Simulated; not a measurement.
**Nudged elastic band run: H7OPSi**

The input (input.yaml):

```yaml
crystal:
  periodic: [false, false, false]
  atoms:
    - { symbol: Si, position_ang: [-0.47879, 0.697565, -0.134543] }
    - { symbol: O, position_ang: [-0.174557, 0.154394, 1.396344] }
    - { symbol: H, position_ang: [-0.914357, 0.066673, 1.993996] }
    - { symbol: H, position_ang: [0.829289, 0.824168, -0.793076] }
    - { symbol: H, position_ang: [-1.161433, 2.009667, -0.121465] }
    - { symbol: H, position_ang: [-1.329628, -0.243157, -0.895054] }
    - { symbol: P, position_ang: [2.036296, -3.19239, 1.684277] }
    - { symbol: H, position_ang: [1.119047, -3.95773, 0.933941] }
    - { symbol: H, position_ang: [2.827962, -2.857465, 0.566502] }
    - { symbol: H, position_ang: [1.26767, -2.013227, 1.632176] }
basis:
  gaussian: { orbitals: "6-31G*" }
hamiltonian:
  xc: { name: BHLYP }
neb:
  order_check: false
  images: 7
  f_tol: 0.03
  max_iterations: 60
  final_atoms:
    - { symbol: Si, position_ang: [0.45190393, -0.18512799, -0.46443451] }
    - { symbol: O, position_ang: [-0.73316148, -0.4525414, 2.39485885] }
    - { symbol: H, position_ang: [-1.16793625, -1.24977725, 2.69883223] }
    - { symbol: H, position_ang: [1.06259536, -0.05252792, -1.8066024] }
    - { symbol: H, position_ang: [0.55218608, 1.12275074, 0.20499277] }
    - { symbol: H, position_ang: [-0.95929612, -0.57151236, -0.63062444] }
    - { symbol: P, position_ang: [1.58833539, -1.74342446, 0.734242] }
    - { symbol: H, position_ang: [0.67069865, -2.79375091, 0.531499] }
    - { symbol: H, position_ang: [2.46654356, -2.16575744, -0.28488892] }
    - { symbol: H, position_ang: [0.08962988, -0.41983301, 2.88522342] }
  initial_path:
    images:
      - { positions_ang: [[-0.47879, 0.697565, -0.134543], [-0.174557, 0.154394, 1.396344], [-0.914357, 0.066673, 1.993996], [0.829289, 0.824168, -0.793076], [-1.161433, 2.009667, -0.121465], [-1.329628, -0.243157, -0.895054], [2.036296, -3.19239, 1.684277], [1.119047, -3.95773, 0.933941], [2.827962, -2.857465, 0.566502], [1.26767, -2.013227, 1.632176]] }
      - { positions_ang: [[-0.35549445, 0.52916652, -0.09479822], [-0.1338875, 0.10447461, 1.56052909], [-0.91769394, -0.032731, 2.08769625], [0.97129976, 0.62559039, -0.70580142], [-1.03562517, 1.81639358, -0.1984492], [-1.16614036, -0.46855965, -0.79902127], [1.8482502, -2.88858345, 1.45197896], [0.95950048, -3.7522731, 0.84699226], [2.73681736, -2.66849013, 0.41837205], [1.11447261, -1.77648976, 1.69559951]] }
      - { positions_ang: [[-0.23219889, 0.36076803, -0.05505344], [-0.093218, 0.05455521, 1.72471418], [-0.92103088, -0.132135, 2.1813965], [1.11331052, 0.42701278, -0.61852684], [-0.90981733, 1.62312017, -0.2754334], [-1.00265271, -0.69396231, -0.70298855], [1.6602044, -2.58477691, 1.21968092], [0.79995396, -3.5468162, 0.76004352], [2.64567271, -2.47951526, 0.27024209], [0.96127522, -1.53975253, 1.75902302]] }
      - { positions_ang: [[-0.10890334, 0.19236955, -0.01530865], [-0.05254849, 0.00463582, 1.88889926], [-0.92436782, -0.231539, 2.27509675], [1.25532127, 0.22843517, -0.53125226], [-0.7840095, 1.42984675, -0.35241761], [-0.83916507, -0.91936496, -0.60695582], [1.4721586, -2.28097036, 0.98738288], [0.64040744, -3.34135929, 0.67309478], [2.55452807, -2.29054039, 0.12211214], [0.80807783, -1.30301529, 1.82244653]] }
      - { positions_ang: [[0.01439222, 0.02397106, 0.02443613], [-0.01187899, -0.04528358, 2.05308435], [-0.92770476, -0.330943, 2.368797], [1.39733203, 0.02985757, -0.44397768], [-0.65820167, 1.23657334, -0.42940181], [-0.67567743, -1.14476761, -0.51092309], [1.2841128, -1.97716382, 0.75508485], [0.48086092, -3.13590239, 0.58614604], [2.46338343, -2.10156552, -0.02601782], [0.65488045, -1.06627805, 1.88587004]] }
      - { positions_ang: [[0.12377014, -0.0283037, -0.09778153], [-0.19219961, -0.14709803, 2.13852798], [-0.98776263, -0.56065156, 2.45130581], [1.31364786, 0.0092612, -0.78463386], [-0.35560473, 1.20811769, -0.27080316], [-0.7465821, -1.0014538, -0.54084843], [1.36016845, -1.91872898, 0.74987413], [0.52832035, -3.05036452, 0.57248428], [2.46417346, -2.1176135, -0.09073559], [0.51356781, -0.90466679, 2.13570838]] }
      - { positions_ang: [[0.23314807, -0.08057847, -0.21999919], [-0.37252024, -0.24891249, 2.2239716], [-1.0478205, -0.79036012, 2.53381462], [1.22996369, -0.01133518, -1.12529004], [-0.05300779, 1.17966204, -0.11220452], [-0.81748677, -0.85813998, -0.57077377], [1.4362241, -1.86029414, 0.74466342], [0.57577978, -2.96482665, 0.55882252], [2.46496349, -2.13366148, -0.15545337], [0.37225516, -0.74305553, 2.38554673]] }
      - { positions_ang: [[0.342526, -0.13285323, -0.34221685], [-0.55284086, -0.35072694, 2.30941523], [-1.10787838, -1.02006868, 2.61632343], [1.14627953, -0.03193155, -1.46594622], [0.24958914, 1.15120639, 0.04639413], [-0.88839145, -0.71482617, -0.60069911], [1.51227975, -1.8018593, 0.73945271], [0.62323922, -2.87928878, 0.54516076], [2.46575353, -2.14970946, -0.22017114], [0.23094252, -0.58144427, 2.63538507]] }
      - { positions_ang: [[0.45190393, -0.18512799, -0.46443451], [-0.73316148, -0.4525414, 2.39485885], [-1.16793625, -1.24977725, 2.69883223], [1.06259536, -0.05252792, -1.8066024], [0.55218608, 1.12275074, 0.20499277], [-0.95929612, -0.57151236, -0.63062444], [1.58833539, -1.74342446, 0.734242], [0.67069865, -2.79375091, 0.531499], [2.46654356, -2.16575744, -0.28488892], [0.08962988, -0.41983301, 2.88522342]] }
```

Launched with:

```bash
$ dft run input.yaml --threads 1 --pin off --max-ram 2048MiB --backend cpu --events-out ev --progress --plain --runs-dir out
```

Output, in part (warnings, iteration lines, the closing report on the highest movable image, with atoms numbered from 0):

```
NEB end point (image 0): max|allowed force component| = 1.946e-2 eV/Å (the criterion of neb.relax_end_points is 1.000e-2)
NEB end point (image 8): max|allowed force component| = 9.024e-3 eV/Å (the criterion of neb.relax_end_points is 1.000e-2)
NEB iter   1: max|band force component| = 5.648e0 eV/Å  barrier→ = 4.4397 eV  barrier← = 3.7258 eV  Δτ_max = 0.2000 Å  (217 SCF iters)
NEB iter   2: max|band force component| = 2.417e0 eV/Å  barrier→ = 3.3020 eV  barrier← = 2.5881 eV  Δτ_max = 0.1980 Å  (190 SCF iters)
NEB iter   3: max|band force component| = 9.264e-1 eV/Å  barrier→ = 2.8751 eV  barrier← = 2.1612 eV  Δτ_max = 0.1770 Å  (191 SCF iters)
NEB iter   4: max|band force component| = 6.172e-1 eV/Å  barrier→ = 2.8325 eV  barrier← = 2.1186 eV  Δτ_max = 0.1989 Å  (189 SCF iters)
NEB iter   5: max|band force component| = 9.285e-1 eV/Å  barrier→ = 2.7646 eV  barrier← = 2.0507 eV  Δτ_max = 0.0999 Å  (189 SCF iters)
NEB iter   6: max|band force component| = 1.028e0 eV/Å  barrier→ = 2.6866 eV  barrier← = 1.9727 eV  Δτ_max = 0.0507 Å  (188 SCF iters)
NEB iter   7: max|band force component| = 5.660e-1 eV/Å  barrier→ = 2.5860 eV  barrier← = 1.8721 eV  Δτ_max = 0.0998 Å  (190 SCF iters)
NEB iter   8: max|band force component| = 1.719e0 eV/Å  barrier→ = 2.4815 eV  barrier← = 1.7676 eV  Δτ_max = 0.0502 Å  (187 SCF iters)
NEB iter   9: max|band force component| = 5.904e-1 eV/Å  barrier→ = 2.4086 eV  barrier← = 1.6947 eV  Δτ_max = 0.0999 Å  (183 SCF iters)
NEB iter  10: max|band force component| = 6.026e-1 eV/Å  barrier→ = 2.3108 eV  barrier← = 1.5970 eV  Δτ_max = 0.1011 Å  (188 SCF iters)
NEB iter  11: max|band force component| = 7.228e-1 eV/Å  barrier→ = 2.1974 eV  barrier← = 1.4835 eV  Δτ_max = 0.1008 Å  (189 SCF iters)
NEB iter  12: max|band force component| = 9.860e-1 eV/Å  barrier→ = 2.0651 eV  barrier← = 1.3513 eV  Δτ_max = 0.0508 Å  (186 SCF iters)
NEB iter  13: max|band force component| = 5.790e-1 eV/Å  barrier→ = 1.9705 eV  barrier← = 1.2567 eV  CI = image 4  Δτ_max = 0.1006 Å  (188 SCF iters)
NEB iter  14: max|band force component| = 5.818e-1 eV/Å  barrier→ = 2.1420 eV  barrier← = 1.4282 eV  CI = image 4  Δτ_max = 0.1979 Å  (181 SCF iters)
NEB iter  15: max|band force component| = 1.455e0 eV/Å  barrier→ = 2.5344 eV  barrier← = 1.8205 eV  CI = image 4  Δτ_max = 0.1017 Å  (182 SCF iters)
NEB iter  16: max|band force component| = 8.688e-1 eV/Å  barrier→ = 2.4129 eV  barrier← = 1.6990 eV  CI = image 4  Δτ_max = 0.0992 Å  (185 SCF iters)
NEB iter  17: max|band force component| = 9.566e-1 eV/Å  barrier→ = 2.3251 eV  barrier← = 1.6112 eV  CI = image 4  Δτ_max = 0.2000 Å  (186 SCF iters)
NEB iter  18: max|band force component| = 1.803e0 eV/Å  barrier→ = 2.2422 eV  barrier← = 1.5283 eV  CI = image 4  Δτ_max = 0.1017 Å  (183 SCF iters)
NEB iter  19: max|band force component| = 1.998e0 eV/Å  barrier→ = 2.3073 eV  barrier← = 1.5934 eV  CI = image 4  Δτ_max = 0.2000 Å  (185 SCF iters)
NEB iter  20: max|band force component| = 1.566e0 eV/Å  barrier→ = 2.4670 eV  barrier← = 1.7531 eV  CI = image 4  Δτ_max = 0.1998 Å  (185 SCF iters)
NEB iter  21: max|band force component| = 1.807e0 eV/Å  barrier→ = 3.0181 eV  barrier← = 2.3042 eV  CI = image 4  Δτ_max = 0.0995 Å  (188 SCF iters)
NEB iter  22: max|band force component| = 1.457e0 eV/Å  barrier→ = 2.8112 eV  barrier← = 2.0974 eV  CI = image 4  Δτ_max = 0.1999 Å  (183 SCF iters)
NEB iter  23: max|band force component| = 1.206e0 eV/Å  barrier→ = 2.6370 eV  barrier← = 1.9231 eV  CI = image 4  Δτ_max = 0.2000 Å  (184 SCF iters)
NEB iter  24: max|band force component| = 1.058e0 eV/Å  barrier→ = 2.8385 eV  barrier← = 2.1247 eV  CI = image 4  Δτ_max = 0.1993 Å  (188 SCF iters)
NEB iter  25: max|band force component| = 1.100e0 eV/Å  barrier→ = 2.7224 eV  barrier← = 2.0085 eV  CI = image 4  Δτ_max = 0.1008 Å  (186 SCF iters)
NEB iter  26: max|band force component| = 6.394e-1 eV/Å  barrier→ = 2.7342 eV  barrier← = 2.0204 eV  CI = image 4  Δτ_max = 0.2000 Å  (184 SCF iters)
NEB iter  27: max|band force component| = 6.019e-1 eV/Å  barrier→ = 2.6258 eV  barrier← = 1.9119 eV  CI = image 4  Δτ_max = 0.1871 Å  (186 SCF iters)
NEB iter  28: max|band force component| = 4.802e-1 eV/Å  barrier→ = 2.5870 eV  barrier← = 1.8731 eV  CI = image 4  Δτ_max = 0.0935 Å  (186 SCF iters)
NEB iter  29: max|band force component| = 3.933e-1 eV/Å  barrier→ = 2.5441 eV  barrier← = 1.8302 eV  CI = image 4  Δτ_max = 0.0733 Å  (188 SCF iters)
NEB iter  30: max|band force component| = 3.986e-1 eV/Å  barrier→ = 2.5438 eV  barrier← = 1.8299 eV  CI = image 4  Δτ_max = 0.0921 Å  (180 SCF iters)
NEB iter  31: max|band force component| = 2.975e-1 eV/Å  barrier→ = 2.5418 eV  barrier← = 1.8279 eV  CI = image 4  Δτ_max = 0.0751 Å  (176 SCF iters)
NEB iter  32: max|band force component| = 1.943e-1 eV/Å  barrier→ = 2.5393 eV  barrier← = 1.8254 eV  CI = image 4  Δτ_max = 0.0637 Å  (178 SCF iters)
NEB iter  33: max|band force component| = 1.363e-1 eV/Å  barrier→ = 2.5383 eV  barrier← = 1.8245 eV  CI = image 4  Δτ_max = 0.0424 Å  (181 SCF iters)
NEB iter  34: max|band force component| = 1.012e-1 eV/Å  barrier→ = 2.5381 eV  barrier← = 1.8243 eV  CI = image 4  Δτ_max = 0.0300 Å  (179 SCF iters)
NEB iter  35: max|band force component| = 5.697e-2 eV/Å  barrier→ = 2.5377 eV  barrier← = 1.8238 eV  CI = image 4  Δτ_max = 0.0265 Å  (170 SCF iters)
NEB iter  36: max|band force component| = 4.247e-2 eV/Å  barrier→ = 2.5377 eV  barrier← = 1.8238 eV  CI = image 4  Δτ_max = 0.0933 Å  (153 SCF iters)
NEB iter  37: max|band force component| = 1.409e0 eV/Å  barrier→ = 2.5376 eV  barrier← = 1.8238 eV  CI = image 4  Δτ_max = 0.0467 Å  (169 SCF iters)
NEB iter  38: max|band force component| = 4.046e-1 eV/Å  barrier→ = 2.5376 eV  barrier← = 1.8237 eV  CI = image 4  Δτ_max = 0.0658 Å  (167 SCF iters)
NEB iter  39: max|band force component| = 2.722e-1 eV/Å  barrier→ = 2.5376 eV  barrier← = 1.8237 eV  CI = image 4  Δτ_max = 0.0928 Å  (164 SCF iters)
NEB iter  40: max|band force component| = 5.583e-1 eV/Å  barrier→ = 2.5375 eV  barrier← = 1.8237 eV  CI = image 4  Δτ_max = 0.0459 Å  (155 SCF iters)
NEB iter  41: max|band force component| = 1.598e-1 eV/Å  barrier→ = 2.5375 eV  barrier← = 1.8237 eV  CI = image 4  Δτ_max = 0.0893 Å  (156 SCF iters)
NEB iter  42: max|band force component| = 3.379e-2 eV/Å  barrier→ = 2.5375 eV  barrier← = 1.8237 eV  CI = image 4  Δτ_max = 0.1441 Å  (157 SCF iters)
NEB iter  43: max|band force component| = 4.660e-1 eV/Å  barrier→ = 2.5375 eV  barrier← = 1.8237 eV  CI = image 4  Δτ_max = 0.0752 Å  (158 SCF iters)
NEB iter  44: max|band force component| = 1.163e0 eV/Å  barrier→ = 2.5375 eV  barrier← = 1.8237 eV  CI = image 4  Δτ_max = 0.0377 Å  (158 SCF iters)
NEB iter  45: max|band force component| = 3.382e-1 eV/Å  barrier→ = 2.5375 eV  barrier← = 1.8237 eV  CI = image 4  Δτ_max = 0.0755 Å  (152 SCF iters)
NEB iter  46: max|band force component| = 2.366e-1 eV/Å  barrier→ = 2.5375 eV  barrier← = 1.8237 eV  CI = image 4  Δτ_max = 0.0750 Å  (148 SCF iters)
NEB iter  47: max|band force component| = 1.545e-1 eV/Å  barrier→ = 2.5375 eV  barrier← = 1.8237 eV  CI = image 4  Δτ_max = 0.0744 Å  (154 SCF iters)
NEB iter  48: max|band force component| = 1.877e-1 eV/Å  barrier→ = 2.5375 eV  barrier← = 1.8237 eV  CI = image 4  Δτ_max = 0.0376 Å  (152 SCF iters)
NEB iter  49: max|band force component| = 4.577e-2 eV/Å  barrier→ = 2.5375 eV  barrier← = 1.8237 eV  CI = image 4  Δτ_max = 0.0407 Å  (153 SCF iters)
NEB iter  50: max|band force component| = 6.115e-2 eV/Å  barrier→ = 2.5375 eV  barrier← = 1.8237 eV  CI = image 4  Δτ_max = 0.0204 Å  (149 SCF iters)
NEB iter  51: max|band force component| = 6.276e-2 eV/Å  barrier→ = 2.5375 eV  barrier← = 1.8237 eV  CI = image 4  Δτ_max = 0.0102 Å  (141 SCF iters)
NEB iter  52: max|band force component| = 3.888e-2 eV/Å  barrier→ = 2.5375 eV  barrier← = 1.8237 eV  CI = image 4  Δτ_max = 0.0102 Å  (133 SCF iters)
NEB iter  53: max|band force component| = 1.982e-1 eV/Å  barrier→ = 2.5375 eV  barrier← = 1.8237 eV  CI = image 4  Δτ_max = 0.0051 Å  (133 SCF iters)
NEB iter  54: max|band force component| = 3.085e-2 eV/Å  barrier→ = 2.5375 eV  barrier← = 1.8237 eV  CI = image 4  Δτ_max = 0.0102 Å  (131 SCF iters)
NEB iter  55: max|band force component| = 9.901e-3 eV/Å  barrier→ = 2.5375 eV  barrier← = 1.8237 eV  CI = image 4  Δτ_max = 0.0000 Å  (304 SCF iters)
Total energy: -19322.83992183 eV, -710.1012696360 hartree
Atom 0 at    -0.025454    -0.162608    -0.008211 Å, force     0.000373    -0.000502    -0.000179 eV/Å
Atom 1 at    -0.302314    -0.297944     1.808753 Å, force    -0.000158     0.000387     0.000172 eV/Å
Atom 2 at    -0.307101     0.493925     2.366737 Å, force    -0.000012    -0.000088     0.000066 eV/Å
Atom 3 at     1.288395     0.313747    -0.451293 Å, force    -0.000134     0.000261    -0.000106 eV/Å
Atom 4 at    -0.876571     1.060010    -0.021536 Å, force    -0.000020    -0.000002     0.000113 eV/Å
Atom 5 at    -0.729544    -1.128738    -0.852538 Å, force    -0.000155     0.000199    -0.000091 eV/Å
Atom 6 at     1.485943    -2.433520     1.074576 Å, force     0.000185    -0.000343    -0.000196 eV/Å
Atom 7 at     0.692806    -3.265425     0.261978 Å, force     0.000076     0.000019     0.000126 eV/Å
Atom 8 at     2.398044    -2.058288     0.071252 Å, force    -0.000026    -0.000035     0.000116 eV/Å
Atom 9 at     0.397294    -1.032660     2.013379 Å, force    -0.000130     0.000105    -0.000022 eV/Å
Dipole moment:    -0.414890     0.828179     0.202433 e Å
```

It converged. Neighbouring images differ by up to 2.3 eV, so the band resolves the path poorly. A vibrational analysis at the climbing image gives one clearly imaginary mode, 461i cm⁻¹: a first-order saddle point. The orbitals stay closed-shell, which can raise the energy where a bond breaks towards radicals; this wasn't checked here.

Final band (atoms are numbered from 1 in the order of the input):

```csv
image,path coordinate (Å),energy (eV),Si1–O2 (Å),P7–H10 (Å),Si1–P7 (Å)
0,0.00,0.00,1.65,1.41,4.98
1,1.09,0.01,1.65,1.41,4.57
2,2.19,0.01,1.65,1.41,4.32
3,3.28,0.25,1.66,1.42,3.57
4,4.37,2.54,1.84,2.01,2.93
5,6.54,0.80,3.03,2.55,2.28
6,8.71,0.72,3.77,2.95,2.26
7,10.88,0.71,3.56,2.76,2.26
8,13.05,0.71,3.11,2.94,2.27
```

Run time: 17 min on 1 thread of Arm Neoverse V1 (shared host), peak memory 0.13 GiB.
